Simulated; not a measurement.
C4H6S can be A, `C#CCCS`, or B, `CC(C)=C=S`.

Isolated molecules relaxed with PBE0-D4/def2-TZVP; ΔE leaves out vibrations. CCSD(T)/CBS is the MP2 limit (def2-TZVPP, def2-QZVPP) plus CCSD(T) − MP2 in def2-TZVPP, frozen cores. Functionals use def2-TZVPP. One conformer a species, not always the lowest.

A:

```xyz
11

C     1.138    1.777   -0.875
C     0.874    0.640   -0.594
C     0.519   -0.724   -0.245
C    -0.916   -0.848    0.261
S    -1.220   -0.001    1.829
H     1.385    2.780   -1.129
H     1.208   -1.096    0.518
H     0.641   -1.361   -1.129
H    -1.143   -1.897    0.459
H    -1.619   -0.492   -0.493
H    -0.866    1.221    1.399
```

B:

```xyz
11

C    -0.335   -1.059    0.808
C    -0.245    0.131   -0.103
C     1.118    0.638   -0.478
C    -1.324    0.711   -0.557
S    -2.611    1.400   -1.099
H     0.159   -0.845    1.762
H    -1.368   -1.339    1.011
H     0.174   -1.919    0.360
H     1.675    0.928    0.419
H     1.064    1.501   -1.141
H     1.690   -0.148   -0.981
```

**Question.** Which isomer does CCSD(T)/CBS put lower? Give the gap. (Estimate.)

**Answer.** The program gave: B, by 62.6 kJ/mol.

**Question.** Give E(B) − E(A) in kJ/mol with PBE-D4, PBE0-D4, r2SCAN-D4, ωB97M-V, CCSD/def2-TZVPP, CCSD(T)/def2-TZVPP, B2PLYP. (Estimate.)

**Answer.** The calculation gave: PBE-D4 -93.2, PBE0-D4 -82.6, r2SCAN-D4 -92.1, ωB97M-V -66.5, CCSD/def2-TZVPP -60.6, CCSD(T)/def2-TZVPP -67.4, B2PLYP -76.7. None reverses the order clearly.

Largest T1 diagnostic: 0.015.

In def2-TZVPP, CCSD(T) changes the Hartree–Fock value by −13.8 kJ/mol (the triples alone add −6.8 kJ/mol) and MP2 changes it by −11.7 kJ/mol. From PBE to PBE0 (25 % exact exchange), in def2-TZVPP and without D4, E(B) − E(A) moves by +10.8 kJ/mol.

Wall times of runs on species here (11 atoms): PBE-D4/def2-TZVPP single point (2 runs), 0.9 to 2.3 s each; r2SCAN-D4/def2-TZVPP single point (2 runs), 1.4 to 4.4 s each; wB97M-V/def2-TZVPP single point (2 runs), 3.2 to 10 s each; MP2/def2-QZVPP single point (2 runs), 8 to 22 s each; PBE0-D4/def2-TZVP relaxation (2 runs), 6.5 to 28 s each; PBE0-D4/def2-TZVP vibrational analysis, 2.4 min. They ran on 4 threads of AMD EPYC 9R45 (where recorded). Some hosts were shared with other jobs. The program was a development build.
